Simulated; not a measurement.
The input, for the program:

```yaml
crystal:
  periodic: [false, false, false]
  atoms:
    - {symbol: B, position_ang: [0.000000, 0.000000, 0.321676]}
    - {symbol: Al, position_ang: [0.000000, 0.000000, -2.156725]}
    - {symbol: H, position_ang: [0.000000, 0.000000, 1.835049]}
basis:
  gaussian: {orbitals: 6-31G}
magnetization: {spin_polarized: false, initial_magnetization: 3}
hamiltonian: {pseudopotentials: {relativity: none}}
correlation: {method: bccd, electrons: outside_noble_gas}
scf: {lower_state_search: off}
```

```sh
$ dft run in.yaml --threads 1 --pin off --events-out ev --progress --plain --max-ram 2393MiB
```

Output:

```
these checks for a lower state are left out or cut short: stability, starts, cluster_reference, orbital_swaps, neighbouring_geometries, increment
296 factors; integrals over basis functions are off by at most 3.0e-4 eV
mean field evaluation 1: about -7262.9387 eV, gradient 5.9e0 eV
mean field evaluation 2: about -7262.9587 eV, gradient 5.9e0 eV
mean field evaluation 4: about -7263.6658 eV, gradient 2.2e0 eV
mean field evaluation 8: about -7263.8235 eV, gradient 5.1e-1 eV
mean field evaluation 16: about -7263.8716 eV, gradient 3.4e-1 eV
mean field evaluation 32: about -7263.8948 eV, gradient 2.5e-1 eV
mean field -7263.99237834 eV, -266.9467961931 hartree, gradient 1.7e-6 eV, S^2 3.750000; 0 other end points of the search recorded, 0 dependent functions left out
6 core orbitals not correlated: weight in the atoms' cores, before any rotation towards them, 1.000 or more for the frozen orbitals, at most 0.000 for the correlated occupied ones
reference -7263.99237834 eV, -266.9467961931 hartree; 5, 2 occupied and 13, 16 virtual orbitals, 296 factors
second order -1.73967969 eV of doubles, -0.07681605 eV of singles
cycle   1  -2.30346196 eV  change   -4.8e-1 eV  update   1.0e-1
cycle   2  -2.72516361 eV  change   -4.2e-1 eV  update   7.5e-2
cycle   3  -2.83297500 eV  change   -1.1e-1 eV  update   5.6e-2
cycle   4  -3.02944744 eV  change   -2.0e-1 eV  update   4.6e-2
cycle   5  -2.90133580 eV  change    1.3e-1 eV  update   3.3e-2
cycle   6  -3.07117536 eV  change   -1.7e-1 eV  update   1.8e-2
cycle   7  -2.95804270 eV  change    1.1e-1 eV  update   2.0e-2
cycle   8  -2.95231144 eV  change    5.7e-3 eV  update   6.0e-3
cycle   9  -2.93092329 eV  change    2.1e-2 eV  update   3.2e-3
cycle  10  -2.93115508 eV  change   -2.3e-4 eV  update   1.2e-3
cycle  11  -2.93557889 eV  change   -4.4e-3 eV  update   7.5e-4
cycle  12  -2.93322376 eV  change    2.4e-3 eV  update   3.9e-4
cycle  13  -2.93430900 eV  change   -1.1e-3 eV  update   2.6e-4
cycle  14  -2.93444048 eV  change   -1.3e-4 eV  update   1.5e-4
cycle  15  -2.93445232 eV  change   -1.2e-5 eV  update   7.8e-5
cycle  16  -2.93445065 eV  change    1.7e-6 eV  update   3.2e-5
cycle  17  -2.93443879 eV  change    1.2e-5 eV  update   1.4e-5
cycle  18  -2.93443581 eV  change    3.0e-6 eV  update   7.2e-6
Total energy: -7266.92681415 eV, -267.0546347202 hartree
Checks for a lower state left out: stability, starts, cluster_reference, orbital_swaps, neighbouring_geometries, increment
```

The singles that turn the determinant into the Brueckner one have T1 = 0.195.

Ran on 1 thread of Arm Neoverse V1, shared host: 0.45 s wall, 0.15 GiB peak host memory.
